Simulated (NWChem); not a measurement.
**CH2BF (SMILES B[C]F), run twice**

Aim: the excited states of CH2BF at TDA-O3LYP/pc-0.

The calculation is run with NWChem 7.3.0.

2 further runs of the same task are left out: 1 that didn't finish, 1 set aside as unsound or not needed.

## (1) The molecule

The species is CH2BF (5 atoms), meant as a triplet with charge 0. SMILES: `B[C]F`. The shape is that of a GFN2-xTB optimisation.

Bond lengths: B1–C2 1.475 Å, C2–F3 1.312 Å, B1–H4 1.167 Å, B1–H5 1.176 Å. Angles: B1–C2–F3 134.8°, C2–B1–H4 120.2°, C2–B1–H5 118.7°, H4–B1–H5 121.1°.

## (2) First attempt

File ch2bf.nw:

```
START ch2bf
TITLE "CH2BF"
memory 2200 mb

GEOMETRY units angstrom noautosym nocenter noautoz
B    -0.505570   -0.250120   -0.120900
C     0.899880    0.179790   -0.245440
F     1.716060    0.896670    0.490070
H    -0.994750   -0.904870   -0.953460
H    -1.115610    0.078530    0.829720
END

BASIS spherical bse
B library pc-0
C library pc-0
F library pc-0
H library pc-0
END

DFT
xc hyb_gga_xc_o3lyp
mult 3
disp vdw 3
grid fine
maxiter 100
mulliken
noprint "final vectors analysis"
END

TDDFT
cis
nroots 3
END

TASK tddft energy
```

On the command line:

```
nwchem ch2bf.nw > ch2bf.out
```

What it wrote:

```text
Northwest Computational Chemistry Package (NWChem) 7.3.0
             --------------------------------------------------------

           Job information
           ---------------

    nwchem branch   = 7.3.0
    use scalapack   = T
    input           = ch2bf.nw
    prefix          = ch2bf.
    data base       = ./ch2bf.db
    status          = startup
    nproc           =        1

           Memory information
           ------------------

    heap     =     72089600 doubles =      550.0 Mbytes
    stack    =     72089597 doubles =      550.0 Mbytes
    global   =    144179200 doubles =     1100.0 Mbytes (distinct from heap & stack)
    total    =    288358397 doubles =     2200.0 Mbytes
    verify   = yes
    hardfail = no

           Directory information
           ---------------------

  0 permanent = .
  0 scratch   = .

                                NWChem Input Module
                                -------------------

                                       CH2BF
                                       -----

 Scaling coordinates for geometry "geometry" by  1.889725989
 (inverse scale =  0.529177249)

                             Geometry "geometry" -> ""
                             -------------------------

 Output coordinates in angstroms (scale by  1.889725989 to convert to a.u.)

[... 18 lines left out ...]
            Nuclear Dipole moment (a.u.)
[... 84 lines left out ...]
          Convergence on energy requested:  1.00D-06
          Convergence on density requested:  1.00D-05
          Convergence on gradient requested:  5.00D-04
[... 20 lines left out ...]
          Spatial weights used:  Erf1
[... 1 line left out ...]
          Convergence Information
          -----------------------
          Convergence aids based upon iterative change in
          total energy or number of iterations.
          Levelshifting, if invoked, occurs when the
          HOMO/LUMO gap drops below (HL_TOL):  1.00D-02
          DIIS, if invoked, will attempt to extrapolate
          using up to (NFOCK): 10 stored Fock matrices.

                    Damping( 0%)  Levelshifting(0.5)       DIIS
                  --------------- ------------------- ---------------
          dE  on:    start            ASAP                start
          dE off:    2 iters        100 iters           100 iters

      Screening Tolerance Information
      -------------------------------
          Density screening/tol_rho:  1.00D-10
          AO Gaussian exp screening on grid/accAOfunc:  14
          CD Gaussian exp screening on grid/accCDfunc:  20
          XC Gaussian exp screening on grid/accXCfunc:  20
          Schwarz screening/accCoul:  1.00D-08

 ------------------------------------------------------------------------
  vdw 3: scaling factors not available                   0
 ------------------------------------------------------------------------
 ------------------------------------------------------------------------
  current input line :
    35: TASK tddft energy
 ------------------------------------------------------------------------
 ------------------------------------------------------------------------
 This error has not yet been assigned to a category
 ------------------------------------------------------------------------

0: vdw 3: scaling factors not available:Received an Error in Communication
  Errorcode: -1
```

Run time: 0.59 s. Hardware: 1 thread of Intel Xeon Platinum 8259CL at 2.50GHz (Skylake/Cascade Lake), shared host; peak memory 0.086 GiB.

## (3) Reading the log

The job stopped with an error part of the way.

The telling line is `vdw 3: scaling factors not available                   0`. The fault: no dispersion parameters. To mend it: dispersion none in place of D3(0).

## (4) Try two

File ch2bf.nw:

```
START ch2bf
TITLE "CH2BF"
memory total 2200 mb
GEOMETRY units angstroms noautosym nocenter noautoz
B    -0.505570   -0.250120   -0.120900
C     0.899880    0.179790   -0.245440
F     1.716060    0.896670    0.490070
H    -0.994750   -0.904870   -0.953460
H    -1.115610    0.078530    0.829720
END
BASIS spherical bse
B library pc-0
C library pc-0
F library pc-0
H library pc-0
END
DFT
xc hyb_gga_xc_o3lyp
mult 3
grid fine
maxiter 150
mulliken
print low
END
TDDFT
cis
nroots 3
END
TASK tddft energy
```

On the command line:

```
nwchem ch2bf.nw > ch2bf.out
```

What it wrote:

```text
[...]
 d= 0,ls=0.0,diis     1   -163.2365640809 -2.16D+02  2.37D-02  1.58D-01     0.6
[...]
 d= 0,ls=0.0,diis     9   -163.3168373603 -2.94D-08  4.68D-06  1.04D-08     3.8
[...]
         Total DFT energy =     -163.316837360288
      One electron energy =     -326.223164579552
           Coulomb energy =      131.051862313806
    Exchange-Corr. energy =      -20.434129637514
 Nuclear repulsion energy =       52.288594542972
[...]
      Total Density - Mulliken Population Analysis
     ---------------------------------------------
    Atom       Charge   Shell Charges
 -----------   ------   -------------------------------------------------------
    1 B    5     5.18   0.61  1.38  1.20  1.19  0.79
    2 C    6     5.97   0.55  1.44  1.43  1.31  1.24
    3 F    9     9.08   0.43  1.56  1.82  2.47  2.81
    4 H    1     0.88   0.59  0.29
    5 H    1     0.89   0.59  0.30
[...]
         Spin multiplicity :       3
[...]
              XC Information
              --------------
          Using LibXC version      7.1.2
              Hartree-Fock (Exact) Exchange   0.12
                                  hyb_gga_xc_o3lyp  1.000
[...]
         Wavefunction type : Unrestricted
          No. of electrons :      22
[...]
  Root   1         a              0.152195606 a.u.                4.1415 eV
[...]
     Dipole Oscillator Strength                    0.0000313918
[...]
     Total Oscillator Strength                     0.0000319177
[...]
  Root   2         a              0.174225796 a.u.                4.7409 eV
[...]
     Dipole Oscillator Strength                    0.0019036535
[...]
     Total Oscillator Strength                     0.0019047171
[...]
  Root   3         a              0.202667748 a.u.                5.5149 eV
  <S2> =   2.0536
[...]
     Dipole Oscillator Strength                    0.0006919625
[...]
     Total Oscillator Strength                     0.0006927617
[...]
```

Run time: 21 s. Hardware: 1 thread of Intel Xeon Platinum 8259CL at 2.50GHz (Skylake/Cascade Lake), shared host; peak memory 0.11 GiB.

The roots found:

```
excited state  energy (eV)  strength  label
            1        4.141    0.0000      a
            2        4.741    0.0019      a
            3        5.515    0.0007      a
```

## (5) What came out

Level: TDA-O3LYP/pc-0.

```
                         quantity          value
ground-state or mean-field energy  -163.31684 Eh
         lowest excitation energy        4.14 eV
```

In words: Mulliken charges run from -0.18 on B1 to +0.12 on H4; they depend strongly on the basis.
